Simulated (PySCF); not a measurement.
Gas-phase reaction: CH₃CHO (ethanal) + C₃H₈ = CH₃OH + C₄H₈ (1-butene)

Method: PySCF energies plus ideal-gas RRHO corrections (1 bar). Table values come from the NASA 1993 polynomials. S°(298 K) at PBE0/def2-TZVP differs from the NASA 1993 table for C₄H₈ (1-butene) (-15 J/mol/K); whether the harmonic model or the table's entry is off was not settled. † marks an energy on the PBE0/def2-TZVP geometry and frequencies; other levels use their own. CCSD(T) freezes the core. All species are closed-shell singlets. CCSD(T) isn't extrapolated to the basis-set limit. The harmonic model lacks anharmonicity and excited electronic states, which grow with temperature; levels with a mode under 35 cm⁻¹ are left out. Internal rotation in CH₃CHO (ethanal), C₃H₈, CH₃OH, C₄H₈ (1-butene) is treated as a harmonic vibration of one conformer, which makes the entropy rough.

| level | ΔH°(298 K), kJ | minus table | ΔG°(1800 K), kJ |
|---|---|---|---|
| table | 69.4 | - | 46.4 |
| BLYP/def2-TZVP† | 85.9 | 16.5 | 82.5 |
| CCSD(T)/def2-SVP† | 93.6 | 24.2 | 90.2 |
| PBE/def2-SVP | 96.2 | 26.8 | 94.1 |
| PBE/def2-TZVP† | 85.5 | 16.1 | 82.1 |
| r2SCAN/def2-TZVP† | 84.1 | 14.7 | 80.7 |
| ωB97M-V/def2-TZVP† | 79.3 | 9.9 | 75.9 |
